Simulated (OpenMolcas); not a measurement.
# doublet [CH2]+: a chain of runs

Aim: a single-point energy (ROHF/6-31G*), then the energy (FCI/6-31G*) of doublet [CH2]+. 

Program for the calculation: OpenMolcas 26.06.

## Step 1: The structure to begin with

[CH2]+: 3 atoms, total charge +1, spin state doublet. SMILES of the parent species: `[CH2]`. Geometry: relaxed at GFN2-xTB. That shape belongs to the parent species and isn't relaxed for this state.

Bond lengths: C1–H2 1.062 Å, C1–H3 1.062 Å. Angles: H2–C1–H3 135.1°.

## Step 2: A single-point energy at ROHF/6-31G(d) (spherical functions) (run 1)

The input, struct.xyz:

```xyz
3

C      0.161210    -0.206190     0.067950
H      0.548430     0.731710     0.380840
H     -0.709640    -0.525520    -0.448790
```

The input, step1.inp:

```
* CH2 Hartree-Fock

&GATEWAY
  BasLib=$CurrDir
  Coord=struct.xyz
  Basis=6-31Gs
  Group=NoSym

&SEWARD

&SCF
  UHF
  Charge=1
  Spin=2
  PrOrbitals=1 1

&RASSCF
  FileOrb=$Project.UnaOrb
  Spin=2
  Nactel=1 0 0
  Inactive=3
  Ras2=1
  OutOrbitals=Canonical
  OrbListing=Nothing
```

The basis set 6-31G* is read from a file made from the Basis Set Exchange's data (not shown).

Command:

```sh
export MOLCAS_MEM=1860
pymolcas step1.inp > step1.log
```

Standard output:

```text
--- Start Module: gateway ---
[...]
--- Stop Module: gateway /rc=_RC_ALL_IS_WELL_ ---
[...]
      Basis functions           18
[...]
--- Start Module: scf ---
[...]
       Convergence after  12 Iterations
[...]
::    Total SCF energy                                -38.5653407984
[...]
      Total spin, S                                     0.5018388983
[...]
--- Stop Module: scf /rc=_RC_ALL_IS_WELL_ ---
--- Start Module: rasscf ---
[...]
      Number of active orbitals                  1
[...]
      Spin quantum number                      0.5
[...]
      Active orbitals                            1
[...]
      Number of CSFs                             1
[...]
      Number of root(s) required                 1
[...]
      Convergence after  7 iterations
[...]
      printout of CI-coefficients larger than  0.05 for root  1
      energy=     -38.563234
      conf/sym  1     Coeff  Weight
             1  u   1.00000 1.00000
      Natural orbitals and occupation numbers for root  1
      sym 1:   1.000000
      ************************************************************************************************************************
      *                                                    Final results                                                     *
[...]
::    RASSCF root number  1 Total energy:    -38.56323379
[...]
      Total electronic charge=    7.000000
      Total            charge=    1.000000
[...]
      Dipole Moment (debye):
      Origin of the operator (angstrom)=    0.1264   -0.1617    0.0533
                   X= -4.4131E-01               Y=  5.6447E-01               Z= -1.8601E-01           Total=  7.4026E-01
      Center of Charge (angstrom)
[...]
--- Stop Module: rasscf /rc=_RC_ALL_IS_WELL_ ---
[...]
```

It took 2.3 s on 1 thread of Arm Neoverse V1, shared host; peak memory 0.37 GiB.

## Step 3: A single-point energy at FCI/6-31G(d) (spherical functions) (run 2)

struct.xyz is that of step 2.

The input, step2.input:

```
&GATEWAY
  BasLib=$CurrDir
  Coord=struct.xyz
  Basis=6-31Gs
  Group=NoSym

&SEWARD

&RASSCF
  FileOrb=$CurrDir/step1.RasOrb
  Spin=2
  Nactel=5 0 0
  Inactive=1
  Ras2=17
  CIRoot=3 3 1
  OrbListing=Nothing
  CIOnly
```

The basis set 6-31G* is read from a file made from the Basis Set Exchange's data (not shown).

Command:

```sh
export MOLCAS_MEM=1860
pymolcas step2.input > step2.log
```

Standard output:

```text
--- Start Module: gateway ---
[...]
--- Stop Module: gateway /rc=_RC_ALL_IS_WELL_ ---
--- Start Module: seward ---
[...]
      Basis functions           18
--- Stop Module: seward /rc=_RC_ALL_IS_WELL_ ---
--- Start Module: rasscf ---
[...]
      Number of active orbitals                 17
[...]
      Spin quantum number                      0.5
[...]
      Active orbitals                           17
[...]
      Number of CSFs                         52020
[...]
      Number of root(s) required                 3
[...]
      printout of CI-coefficients larger than  0.05 for root  1
      energy=     -38.652279
      conf/sym  11111111111111111     Coeff  Weight
             1  22u00000000000000  -0.97979 0.95999
            17  02u20000000000000  -0.06541 0.00428
[...]
      Natural orbitals and occupation numbers for root  1
      sym 1:   1.964855   1.968054   0.992254   0.018236   0.017240   0.016715   0.004902   0.000074   0.004677   0.003897
               0.000163   0.000285   0.003234   0.001960   0.001836   0.001108   0.000509
      Natural orbitals and occupation numbers for root  2
      sym 1:   1.957890   1.964001   0.031555   0.993113   0.012502   0.017669   0.000090   0.004634   0.005198   0.004636
               0.000156   0.000195   0.003392   0.001531   0.002066   0.000848   0.000526
      Natural orbitals and occupation numbers for root  3
      sym 1:   1.951512   0.995237   0.991748   0.992944   0.033747   0.007685   0.006072   0.005207   0.003225   0.003871
               0.000154   0.000271   0.001970   0.002578   0.002631   0.000694   0.000453
[...]
::    RASSCF root number  1 Total energy:    -38.65227936
::    RASSCF root number  2 Total energy:    -38.61464734
::    RASSCF root number  3 Total energy:    -38.39893986
[...]
      Total electronic charge=    7.000000
      Total            charge=    1.000000
[...]
      Dipole Moment (debye):
      Origin of the operator (angstrom)=    0.1264   -0.1617    0.0533
                   X= -6.9303E-01               Y=  8.8658E-01               Z= -2.9209E-01           Total=  1.1626E+00
      Center of Charge (angstrom)
[...]
--- Stop Module: rasscf /rc=_RC_ALL_IS_WELL_ ---
[...]
```

Run time: 3.9 s. Hardware: 1 thread of Arm Neoverse V1, shared host; peak memory 0.37 GiB.

The roots found:

```csv
excited state,energy (eV)
1,1.024
2,6.894
```

## Step 4: What came out

| quantity | value |
| --- | --- |
| run 1, ROHF/6-31G*: total energy | -38.56323 Eh |
| run 2, FCI/6-31G*: total energy | -38.65228 Eh |
| run 2, FCI/6-31G*: lowest excitation energy within this active space | 1.02 eV |

Mulliken charges (run 1, ROHF/6-31G*) run from +0.24 on C1 to +0.38 on H2.
